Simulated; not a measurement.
Results of rVV10 (PAW) for antifluorite Na2Se.

Numerical settings: plane-wave cutoff 520 eV, 8×8×8 k mesh, Fermi–Dirac smearing 0.01 eV, scalar-relativistic PAW data made under PBE.

The direct gap at Γ against volume; x = 100 ln(V/26.346 Å³). One gap is withheld.

```
V (Å³/atom)      x  gap (eV)
-----------  -----  --------
24.765       -6.19         ?
25.292       -4.08     1.935
25.819       -2.02     1.876
26.346        0.00     1.820
26.873        1.98     1.766
27.400        3.92     1.714
27.927        5.83     1.665
```

Problem. Fit a straight line to the rows shown, give the volume deformation potential and predict the withheld gap.

Solution. Means of the 6 rows: x̄ = 0.938, ȳ = 1.7960 eV. Σ(x − x̄)(y − ȳ) = -1.8733 and Σ(x − x̄)² = 68.720, so the slope is -0.0273 eV per unit of x, and dE_g/d ln V = -2.7 eV. At x = -6.19: 1.7960 + (-0.0273) × (-6.19 − (0.938)) = 1.991 eV. The run gives 1.997 eV, 0.006 eV above the line, as the curve bends the same way over all rows.

Spin–orbit coupling is not included.
